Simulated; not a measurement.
Basis sets compared for C₄⁻. Total charge -1; doublet. Geometry PBE-D4/def2-TZVPD. The program on 4 threads of Arm Neoverse V1 on a shared host; times are rough, and most runs start from earlier orbitals.

```csv
atom,x (Å),y (Å),z (Å)
C1,-0.109,-0.325,0.575
C2,0.317,0.949,-1.679
C3,-0.317,-0.949,1.679
C4,0.109,0.325,-0.575
```

The structure comes from a short search, and lower isomers may exist.

```csv
level,functions,energy (Eh),HOMO (eV),LUMO (eV),wall time
PBE-D4/def2-SVPD,80,-151.9237,-0.61,-0.39,2.2 s
PBE0-D4/def2-SVPD,80,-151.9185,-1.62,0.62,2.6 s
```

Task: Estimate the rows for PBE-D4/def2-TZVPD, PBE0-D4/def2-TZVPD.

Result: 
| level | functions | energy (Eh) | HOMO (eV) | LUMO (eV) | wall time |
| --- | --- | --- | --- | --- | --- |
| PBE-D4/def2-TZVPD | 148 | -152.0899 | -0.71 | -0.46 | 4 s |
| PBE0-D4/def2-TZVPD | 148 | -152.0846 | -1.68 | 0.58 | 6 s |
